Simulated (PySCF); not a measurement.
# C4H3F: the cost of one run

The runs use PySCF 2.14.0, with density-fitted response routines of our own; the level of theory stands in each step. All values are computed, except where a source is named. Atoms count from 0, in the outputs and in this text.

## (1) Starting geometry

8 atoms, charge 0, multiplicity 1; geometry from: GFN2-xTB. The atoms were then displaced at random by about 0.01 Å, so the start is not that level's minimum.

Bonds of the start (Å): F0–C1 1.38, C1–C2 1.32, C2–C3 1.43, C3–C4 1.34, C4–C2 1.43, C1–H5 1.07, C3–H6 1.06, C4–H7 1.04.

## (2) Optimising the geometry at PBE0-D3(BJ)/def2-SVP

The job: settings as JSON, then the geometry in Å.

```
{"job": {"xc": "PBE0", "basis": "def2-SVP", "d3": "d3bj", "grid": 1, "shake": 0.01, "kind": "geom"}, "charge": 0, "multiplicity": 1}
F      2.304420     0.269380     0.731040
C      1.135300    -0.457040     0.721620
C      0.061020    -0.065360     0.058840
C     -0.620430     0.863320    -0.785930
C     -1.291710    -0.229860    -0.390870
H      1.239550    -1.347360     1.304900
H     -0.627580     1.771130    -1.325670
H     -2.145450    -0.823350    -0.366410
```

Started as:

```sh
$ OMP_NUM_THREADS=1 python probes_run.py task.json out
```

One launch serves the whole session: the jobs run in the order shown.

Q: Estimate the wall time and peak memory of this first job on 1 thread of Arm Neoverse V1, shared host.

About 19 s, with a peak of 0.35 GiB.
